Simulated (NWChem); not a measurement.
# doublet [C2H3F3]+ at 3 levels

Wanted: a comparison of 3 runs (UHF/STO-3G, UHF/3-21G, UB3LYP/6-31G*) of doublet [C2H3F3]+. 

The calculation is run with NWChem 7.3.0.

### 1 Starting point

The species is [C2H3F3]+ (8 atoms), meant as a doublet with charge +1. SMILES of the parent species: `FCC(F)F`. The shape is that of a PBE0-D4/def2-TZVP optimisation. This is one conformer, not always the lowest. That shape belongs to the parent species and isn't relaxed for this state.

Bond lengths: F1–C2 1.372 Å, C2–C3 1.509 Å, C3–F4 1.352 Å, C3–F5 1.356 Å, C2–H6 1.093 Å, C2–H7 1.093 Å, C3–H8 1.095 Å. Some angles: F1–C2–C3 109.3°, C2–C3–F4 110.4°, C2–C3–F5 108.3°, F4–C3–F5 107.9°, F1–C2–H6 109.4°, F1–C2–H7 109.2°, C3–C2–H6 109.5°, C3–C2–H7 109.4°, C2–C3–H8 113.0°, F4–C3–H8 108.2°.

### 2 A single-point energy at UHF/STO-3G (run 1)

The input, nw.nw:

```
start nw
memory total 2200 mb
charge 1

geometry units angstroms noautosym nocenter noautoz
   F    -1.142800   -0.681000    1.163100
   C    -0.188200    0.195100    0.711800
   C     0.172900   -0.152400   -0.711300
   F     0.824200   -1.335800   -0.756500
   F     1.011700    0.803600   -1.182200
   H     0.701700    0.118900    1.342500
   H    -0.588500    1.211500    0.747300
   H    -0.698800   -0.217000   -1.370500
end

basis spherical bse
   * library STO-3G
end

scf
   doublet
   uhf
   thresh 1e-08
   maxiter 80
end

task scf energy
```

Launch:

```sh
nwchem nw.nw > nw.out
```

What it wrote:

```text
[...]
  functions       =    28
[...]
  wavefunction    = UHF
[...]
         Total SCF energy =   -370.308281506092
      One electron energy =   -885.069307743909
      Two electron energy =    323.401226790759
 Nuclear repulsion energy =    191.359799447058
                       Sz =      0.5000
                 Sz(Sz+1) =      0.7500
                      S^2 =      0.7547
[...]
```

Run time: 6.6 s. Hardware: 1 thread of AMD EPYC 9R45 (Zen 5), shared host; peak memory 0.099 GiB.

### 3 The energy at UHF/3-21G (run 2)

The input, run.py:

```python
from ase import Atoms
from ase.calculators.nwchem import NWChem

molecule = Atoms('FCCFFHHH', positions=[
    [-1.142800, -0.681000, 1.163100],
    [-0.188200, 0.195100, 0.711800],
    [0.172900, -0.152400, -0.711300],
    [0.824200, -1.335800, -0.756500],
    [1.011700, 0.803600, -1.182200],
    [0.701700, 0.118900, 1.342500],
    [-0.588500, 1.211500, 0.747300],
    [-0.698800, -0.217000, -1.370500],
])

calc = NWChem(
    label='c2h3f3',
    theory='scf',
    memory='2200 mb',
    basis='3-21G',
    basispar='spherical bse',
    charge=1,
    scf={'nopen': '1', 'uhf': None, 'thresh': '1e-08', 'maxiter': '80', 'print': 'low'},
    task='energy',
)
molecule.calc = calc

e = molecule.get_potential_energy()
print(f"E = {e:.6f} eV")
```

Launch:

```sh
export ASE_NWCHEM_COMMAND="nwchem PREFIX.nwi > PREFIX.nwo"
python run.py
```

What it wrote:

```text
E = -10157.272558 eV
```

The calculator wrote c2h3f3.nwi:

```
title "c2h3f3"

permanent_dir c2h3f3

scratch_dir c2h3f3

start c2h3f3

geometry units angstrom nocenter noautosym noautoz
  F  -1.1428000000000000e+00 -6.8100000000000005e-01 1.1631000000000000e+00
  C  -1.8820000000000001e-01 1.9510000000000000e-01 7.1179999999999999e-01
  C  1.7290000000000000e-01 -1.5240000000000001e-01 -7.1130000000000004e-01
  F  8.2420000000000004e-01 -1.3358000000000001e+00 -7.5649999999999995e-01
  F  1.0117000000000000e+00 8.0359999999999998e-01 -1.1821999999999999e+00
  H  7.0169999999999999e-01 1.1890000000000001e-01 1.3425000000000000e+00
  H  -5.8850000000000002e-01 1.2115000000000000e+00 7.4729999999999996e-01
  H  -6.9879999999999998e-01 -2.1700000000000000e-01 -1.3705000000000001e+00
end

charge 1

memory 2200 mb

basis spherical bse noprint
   * library 3-21G
end

scf
  nopen 1
  uhf
  thresh 1e-08
  maxiter 80
  print low
end

task scf energy
```

c2h3f3.nwo:

```text
Northwest Computational Chemistry Package (NWChem) 7.3.0
             --------------------------------------------------------

           Job information
           ---------------

    nwchem branch   = 7.3.0
    use scalapack   = T
    input           = c2h3f3.nwi
    prefix          = c2h3f3.
    data base       = c2h3f3/c2h3f3.db
    status          = startup
    nproc           =        1

           Memory information
           ------------------

    heap     =     72089600 doubles =      550.0 Mbytes
    stack    =     72089597 doubles =      550.0 Mbytes
    global   =    144179200 doubles =     1100.0 Mbytes (distinct from heap & stack)
    total    =    288358397 doubles =     2200.0 Mbytes
    verify   = yes
    hardfail = no

[... 37 lines left out ...]
            Nuclear Dipole moment (a.u.)
[... 55 lines left out ...]
                                      c2h3f3

  ao basis        = "ao basis"
  functions       =    51
  atoms           =     8
  alpha electrons =    21
  beta  electrons =    20
  charge          =   1.00
  wavefunction    = UHF
  input vectors   = atomic
  output vectors  = c2h3f3/c2h3f3.movecs
  use symmetry    = F
  symmetry adapt  = F

 Forming initial guess at       0.0s

 Starting SCF solution at       0.1s

  ga_iter_lsolve: convergence stagnant ... aborting solve

       Final UHF  results
       ------------------

         Total SCF energy =   -373.272884687595
      One electron energy =   -887.024830199334
      Two electron energy =    322.392146064682
 Nuclear repulsion energy =    191.359799447057

                       Sz =      0.5000
                 Sz(Sz+1) =      0.7500
                      S^2 =      0.7627

        Time for solution =      6.6s

 Task  times  cpu:        6.7s     wall:        6.7s
 Total times  cpu:        6.7s     wall:        6.7s
```

It took 7.8 s on 1 thread of AMD EPYC 9R45 (Zen 5), shared host; peak memory 0.098 GiB.

### 4 A single-point energy at UB3LYP/6-31G(d) (Cartesian functions) (run 3)

The input, run.py:

```python
from ase import Atoms
from ase.calculators.nwchem import NWChem

mol = Atoms(['F', 'C', 'C', 'F', 'F', 'H', 'H', 'H'], positions=[
    [-1.142800, -0.681000, 1.163100],
    [-0.188200, 0.195100, 0.711800],
    [0.172900, -0.152400, -0.711300],
    [0.824200, -1.335800, -0.756500],
    [1.011700, 0.803600, -1.182200],
    [0.701700, 0.118900, 1.342500],
    [-0.588500, 1.211500, 0.747300],
    [-0.698800, -0.217000, -1.370500],
])

calc = NWChem(
    label='c2h3f3',
    theory='dft',
    memory='2200 mb',
    basis='6-31G*',
    charge=1,
    dft={'xc': 'b3lyp', 'mult': '2', 'grid': 'xfine', 'convergence': 'energy 1e-08', 'iterations': '100', 'mulliken': None},
    task='energy',
)
mol.calc = calc

e = mol.get_potential_energy()
print(f"E = {e:.6f} eV")
```

Launch:

```sh
export ASE_NWCHEM_COMMAND="nwchem PREFIX.nwi > PREFIX.nwo"
python run.py
```

What it wrote:

```text
E = -10260.961503 eV
```

The calculator wrote c2h3f3.nwi:

```
title "c2h3f3"

permanent_dir c2h3f3

scratch_dir c2h3f3

start c2h3f3

geometry units angstrom nocenter noautosym noautoz
  F  -1.1428000000000000e+00 -6.8100000000000005e-01 1.1631000000000000e+00
  C  -1.8820000000000001e-01 1.9510000000000000e-01 7.1179999999999999e-01
  C  1.7290000000000000e-01 -1.5240000000000001e-01 -7.1130000000000004e-01
  F  8.2420000000000004e-01 -1.3358000000000001e+00 -7.5649999999999995e-01
  F  1.0117000000000000e+00 8.0359999999999998e-01 -1.1821999999999999e+00
  H  7.0169999999999999e-01 1.1890000000000001e-01 1.3425000000000000e+00
  H  -5.8850000000000002e-01 1.2115000000000000e+00 7.4729999999999996e-01
  H  -6.9879999999999998e-01 -2.1700000000000000e-01 -1.3705000000000001e+00
end

charge 1

memory 2200 mb

basis noprint
   * library 6-31G*
end

dft
  xc b3lyp
  mult 2
  grid xfine
  convergence energy 1e-08
  iterations 100
  mulliken
end

task dft energy
```

c2h3f3.nwo:

```text
Northwest Computational Chemistry Package (NWChem) 7.3.0
             --------------------------------------------------------

           Job information
           ---------------

    nwchem branch   = 7.3.0
    use scalapack   = T
    input           = c2h3f3.nwi
    prefix          = c2h3f3.
    data base       = c2h3f3/c2h3f3.db
    status          = startup
    nproc           =        1

           Memory information
           ------------------

    heap     =     72089600 doubles =      550.0 Mbytes
    stack    =     72089597 doubles =      550.0 Mbytes
    global   =    144179200 doubles =     1100.0 Mbytes (distinct from heap & stack)
    total    =    288358397 doubles =     2200.0 Mbytes
    verify   = yes
    hardfail = no

[... 107 lines left out ...]
  convergence criterion.
[... 17 lines left out ...]
          Convergence on gradient requested:  5.00D-04
[... 26 lines left out ...]
          Convergence aids based upon iterative change in
[... 30 lines left out ...]
 1-e energy   =    -879.730147
[... 53 lines left out ...]
         Total DFT energy =     -377.083383173129
[... 2 lines left out ...]
    Exchange-Corr. energy =      -42.926946697364
[... 574 lines left out ...]
                     DFT Final Beta Molecular Orbital Analysis
[... 659 lines left out ...]
 center of mass
 --------------
 x =   0.27876279 y =  -0.48164586 z =  -0.31497948

 moments of inertia (a.u.)
 ------------------
         460.713191210896         -40.121161228030         212.003204690339
         -40.121161228030         480.918772155294          46.878705418487
         212.003204690339          46.878705418487         390.152004488093

     Multipole analysis of the density
     ---------------------------------

     L   x y z        total         alpha         beta         nuclear
     -   - - -        -----         -----         ----         -------
     0   0 0 0      1.000000    -21.000000    -20.000000     42.000000

     1   1 0 0     -0.169458     -5.345737     -5.331542     10.507821
[... 8 lines of this table left out ...]
     2   0 0 2    -13.877185    -80.897008    -76.604427    143.624249

 Task  times  cpu:       48.3s     wall:       48.3s
 Total times  cpu:       48.3s     wall:       48.3s
```

Wall time 49 s (1 thread of AMD EPYC 9R45 (Zen 5), shared host); peak memory 0.14 GiB.

### 5 The series

```
run                                level  Cartesian functions  SCF iteration cap  module  energy (Eh)  HOMO energy (eV)  LUMO energy (eV)   ⟨S²⟩  wall time
  1                           UHF/STO-3G                   no                 80     scf  -370.308282            -17.91             -7.01  0.755      6.6 s
  2                            UHF/3-21G                   no                 80     scf  -373.272885                 –                 –  0.763      7.8 s
  3  UB3LYP/6-31G* (Cartesian functions)                  yes                100     dft  -377.083383            -17.16            -14.79  0.752       49 s
```

### 6 Results

| quantity | value |
| --- | --- |
| run 3: total energy | -377.08338 Eh |
| run 3: HOMO energy (highest over α and β) | -17.16 eV |
| run 3: LUMO energy (lowest over α and β) | -14.79 eV |
| run 3: ⟨S²⟩ | 0.752 |

What this shows: In run 1 the basis is minimal, so dipoles, gaps and forces are rough. All runs together took 64 s, the longest 49 s.
